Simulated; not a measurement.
We consider hcp Zr, described by PBEsol (PAW). Of the two possible terminations of the (10-10) face, the slab has the rougher one on both sides, with the wider of the two alternating layer spacings outermost. The smoother termination, with the narrow spacing outermost, is usually the more stable one.

Numerical settings: plane-wave cutoff 500 eV, 18×12×1 k mesh (along the axes of the cell as run), Fermi–Dirac smearing 0.1 eV, scalar-relativistic PAW data made under PBE.

Question: Predict the surface energy of the (10-10) face and work function of the (10-10) face.

Answer: 
- surface energy of the (10-10) face: 2.12 J/m²
- work function of the (10-10) face: 3.50 eV

The slab of 10 atoms is relaxed and unreconstructed.

The computed numbers hold no vibrational or temperature effects.

Computing time: roughly 14 core-minutes.
